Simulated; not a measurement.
# SVWN5/def2-SVPD run of CHClFN (SMILES [H]/N=C(/F)Cl)

What is the vertical electron affinity of CHClFN at SVWN5/def2-SVPD? 

The calculation is run with an electronic-structure code.

84 further runs of the same task are left out: 84 set aside as unsound or not needed. Runs told in other sessions of the task aren't counted.

**1. Starting point**

CHClFN has 5 atoms, charge 0, and is taken as a singlet. As SMILES, `[H]/N=C(/F)Cl`. Geometry: relaxed at PBE0-D4/def2-TZVP.

Bond lengths: N1–C2 1.237 Å, C2–F3 1.314 Å, C2–Cl4 1.729 Å, N1–H5 1.013 Å. Angles: N1–C2–F3 121.4°, N1–C2–Cl4 128.7°, F3–C2–Cl4 110.0°, C2–N1–H5 112.7°.

**2. The energy at SVWN5/def2-SVPD**

in.yaml

```yaml
crystal:
  periodic: [false, false, false]
  atoms:
    - {symbol: "N", position_ang: [0.321100, 0.940500, 0.274400]}
    - {symbol: C, position_ang: [0.137900, -0.274600, 0.128500]}
    - {symbol: F, position_ang: [0.810300, -1.157400, 0.832100]}
    - {symbol: Cl, position_ang: [-0.953500, -1.081700, -0.943200]}
    - {symbol: H, position_ang: [-0.266000, 1.499600, -0.333300]}
basis:
  gaussian:
    orbitals: def2-SVPD
hamiltonian:
  xc: {name: SVWN5}
accuracy: high
output:
  orbitals: {seedname: orbitals}
```

Launch:

```
$ dft run in.yaml --threads 1 --pin off --max-ram 2610MiB --events-out events.jsonl --progress --plain --runs-dir runs
```

The program printed:

```text
Warning: RAYON_NUM_THREADS=1 ignored (pool sized by the plan → 1); use --threads N
Functional definition: SVWN5
  name "SVWN5"
  exchange = slater_x
  correlation = vwn5_c
1950 factors; integrals over basis functions are off by at most 3.7e-9 eV
mean field evaluation 1: about -17689.4722 eV, gradient 5.8e1 eV
mean field evaluation 2: about -17634.3800 eV, gradient 1.4e2 eV
mean field evaluation 4: about -17695.8407 eV, gradient 1.4e1 eV
mean field evaluation 8: about -17696.2323 eV, gradient 5.7e-1 eV
mean field evaluation 16: about -17696.2329 eV, gradient 7.9e-6 eV
mean field -17696.23286761 eV, -650.3245629473 hartree, gradient 1.2e-8 eV, S^2 0.000000; 0 other end points of the search recorded, 0 dependent functions left out
reference -17696.23287097 eV, -650.3245630707 hartree; 20, 20 occupied and 78, 78 virtual orbitals, 1950 factors
Total energy: -17696.23287097 eV, -650.3245630707 hartree
```

Run time: 4.5 s. Hardware: 1 thread of Arm Neoverse V1, shared host; peak memory 0.23 GiB.

**3. The doublet anion at the same level**

molecule.yaml

```yaml
crystal:
  periodic: [false, false, false]
  atoms:
    - {symbol: N, position_ang: [0.321100, 0.940500, 0.274400]}
    - {symbol: C, position_ang: [0.137900, -0.274600, 0.128500]}
    - {symbol: F, position_ang: [0.810300, -1.157400, 0.832100]}
    - {symbol: Cl, position_ang: [-0.953500, -1.081700, -0.943200]}
    - {symbol: H, position_ang: [-0.266000, 1.499600, -0.333300]}
basis:
  gaussian:
    orbitals: def2-SVPD
output:
  orbitals: {seedname: orbitals}
total_charge: -1
hamiltonian:
  xc: {name: SVWN5}
magnetization:
  spin_polarized: true
  initial_magnetization: 1
accuracy: high
```

Launch:

```
$ dft run molecule.yaml --threads 1 --pin off --max-ram 2610MiB --events-out events.jsonl --progress --plain --runs-dir runs
```

The program printed:

```text
Warning: RAYON_NUM_THREADS=1 ignored (pool sized by the plan → 1); use --threads N
[... 4 set-up lines as earlier in the session ...]
1951 factors; integrals over basis functions are off by at most 3.7e-9 eV
mean field evaluation 1: about -17686.0818 eV, gradient 4.5e1 eV
mean field evaluation 2: about -17591.7029 eV, gradient 1.4e2 eV
mean field evaluation 4: about -17690.4665 eV, gradient 2.9e1 eV
mean field evaluation 8: about -17694.5346 eV, gradient 7.2e0 eV
mean field evaluation 16: about -17694.9588 eV, gradient 1.9e-1 eV
mean field evaluation 32: about -17693.0724 eV, gradient 7.0e0 eV
mean field evaluation 64: about -17694.5702 eV, gradient 1.5e0 eV
mean field -17694.97011165 eV, -650.2781575216 hartree, gradient 2.0e-8 eV, S^2 0.750914; 10 other end points of the search recorded, 0 dependent functions left out
reference -17694.97011432 eV, -650.2781576196 hartree; 21, 20 occupied and 77, 78 virtual orbitals, 1951 factors
Total energy: -17694.97011432 eV, -650.2781576196 hartree
```

Run time: 14 s. Hardware: 1 thread of Arm Neoverse V1, shared host; peak memory 0.29 GiB.

**4. What came out**

Level: SVWN5/def2-SVPD.

| quantity | value |
| --- | --- |
| singlet CHClFN: total energy | -650.32456 Eh |
| singlet CHClFN: HOMO energy | -7.70 eV |
| singlet CHClFN: LUMO energy | -1.99 eV |
| singlet CHClFN: HOMO–LUMO gap | 5.70 eV |
| doublet anion: total energy | -650.27816 Eh |
| doublet anion: HOMO energy (highest over α and β) | 3.65 eV |
| doublet anion: ⟨S²⟩ | 0.751 |
| vertical electron affinity (to the doublet anion) | -1.263 eV |

In words: The anion lies 1.26 eV (122 kJ/mol) above the neutral: the electron isn't bound at this level, and such a value depends on the basis. The HOMO (doublet anion) lies at positive energy, 3.65 eV, from the functional's self-interaction, a short basis or an electron that isn't bound; only total energies against the neutral tell.
